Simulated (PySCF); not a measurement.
# CN− (SMILES [C-]#N) at CISD/STO-3G

What is the vertical ionisation energy of CN− at CISD/STO-3G? Input form: a Python script.

The calculation is run with PySCF 2.14.0.

23 further runs of the same task are left out: 13 that didn't finish, 10 set aside as unsound or not needed.

## (1) Starting point

CN− has 2 atoms, charge -1, and is taken as a singlet. SMILES: `[C-]#N`. The coordinates come from a PBE0-D4/def2-TZVPD relaxation.

Bond lengths: C1–N2 1.170 Å.

## (2) A single-point energy at CISD/STO-3G

File start.xyz:

```xyz
2
CN
C      0.499700    -0.161700     0.257300
N     -0.499700     0.161700    -0.257300
```

File job.py:

```python
# [C-]#N
from pyscf import gto, scf, ci

molecule = gto.M(
    atom='start.xyz',
    basis='sto-3g',
    charge=-1,
    max_memory=1860,
    spin=0,
    verbose=3,
)

calc0 = scf.RHF(molecule)
calc0.conv_tol = 1e-10
calc0.kernel()
if not calc0.converged:
    calc0 = calc0.newton().run(calc0.mo_coeff, calc0.mo_occ)

cisd = ci.CISD(calc0, frozen=2)
cisd.kernel()
e_final = cisd.e_tot
print('E(%s) = %.9f' % ('CISD', e_final))
```

Launch:

```
$ OMP_NUM_THREADS=1 python job.py
```

Standard output:

```text
converged SCF energy = -90.9375133699833
E(RCISD) = -91.06777989045413  E_corr = -0.1302665204708369
E(CISD) = -91.067779890
```

Run time: 0.66 s. Hardware: 1 thread of Arm Neoverse V1, shared host; peak memory 0.1 GiB.

## (3) Doublet neutral CN at the same level

File input.py:

```python
from pyscf import gto, ci

system = gto.M(
    atom='C 0.499700 -0.161700 0.257300; N -0.499700 0.161700 -0.257300',
    max_memory=1860,
    charge=0,
    verbose=3,
    basis='sto-3g',
    spin=1,
)

hf = system.UHF()
hf.conv_tol = 1e-10
hf.kernel()
if not hf.converged:
    hf = hf.newton().run(hf.mo_coeff, hf.mo_occ)

cisd = ci.CISD(hf, frozen=2)
cisd.kernel()
energy = cisd.e_tot
print('Final energy', energy)
```

Launch:

```
$ OMP_NUM_THREADS=1 python input.py
```

Standard output:

```text
SCF not converged.
SCF energy = -90.978762578 after 50 cycles  <S^2> = 0.86560041  2S+1 = 2.1124397
converged SCF energy = -91.0209770328536  <S^2> = 1.2634135  2S+1 = 2.4604174
E(UCISD) = -91.1497146616922  E_corr = -0.1287376288385594
Final energy -91.1497146616922
```

Run time: 0.97 s. Hardware: 1 thread of Arm Neoverse V1, shared host; peak memory 0.12 GiB.

## (4) Outcome

At CISD/STO-3G, 2 core orbitals frozen:

| quantity | value |
| --- | --- |
| singlet CN−: total energy | -91.06778 Eh |
| singlet CN−: HOMO energy (Hartree–Fock orbitals) | 1.23 eV |
| singlet CN−: LUMO energy (Hartree–Fock orbitals) | 22.14 eV |
| singlet CN−: HOMO–LUMO gap (to an unbound level, set by the basis) | 20.91 eV |
| singlet CN−: correlation energy (2 core orbitals frozen) | -130.3 mEh |
| doublet neutral CN: total energy | -91.14971 Eh |
| doublet neutral CN: dipole moment (Hartree–Fock density) | 1.89 D |
| doublet neutral CN: HOMO energy (Hartree–Fock orbitals) (highest over α and β) | -12.57 eV |
| doublet neutral CN: LUMO energy (Hartree–Fock orbitals) (lowest over α and β) | 3.69 eV |
| doublet neutral CN: correlation energy (2 core orbitals frozen) | -128.7 mEh |
| doublet neutral CN: ⟨S²⟩ of the reference determinant | 1.263 |
| vertical detachment energy (to the doublet neutral) | -2.230 eV |

**Reading.** The species is unbound against losing an electron at this level, by 2.23 eV (−215 kJ/mol); missing correlation or diffuse functions can give that sign where the real anion is bound. In a minimal basis such a difference can be off by several eV, whatever the method. The HOMO (singlet CN−) lies at positive energy, 1.23 eV: the electron is unbound at this level or held by a compact basis; values depend on the basis. ⟨S²⟩ (doublet neutral CN) is 1.26 where a pure doublet has 0.75: the reference is spin-contaminated.
